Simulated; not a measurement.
Job for the program: R-B3LYP/def2-TZVPPD on C2H2 (SMILES C#C). Files ending in .json are basis or fitting sets from the Basis Set Exchange.

Input:
```yaml
crystal:
  periodic: [false, false, false]
  atoms:
    - {symbol: C, position_ang: [0.73750248, -0.13074485, -0.66725467]}
    - {symbol: C, position_ang: [-0.43466452, 0.09780457, -0.75002764]}
    - {symbol: H, position_ang: [1.77855594, -0.33368749, -0.59542961]}
    - {symbol: H, position_ang: [-1.47549234, 0.30065028, -0.82532973]}
basis:
  gaussian:
    orbitals: def2-TZVPPD.json
hamiltonian:
  xc: {name: B3LYP}
scf: {lower_state_search: off}
```

The head of its log:

```
WARN dft: RAYON_NUM_THREADS=1 ignored (pool sized by the plan → 1); use --threads N
Functional definition: B3LYP
these checks for a lower state are left out or cut short: stability, starts, cluster_reference, orbital_swaps, neighbouring_geometries, increment
integrals: 0.01 GiB planned
466 factors; their error is unknown
mean field: 0.23 GiB planned
mean field evaluation 1: about -2100.4792 eV, gradient 4.4e1 eV
mean field evaluation 2: about -2099.3018 eV, gradient 4.8e1 eV
```

Task: Predict the final total energy.

Result: -77.3658 hartree.
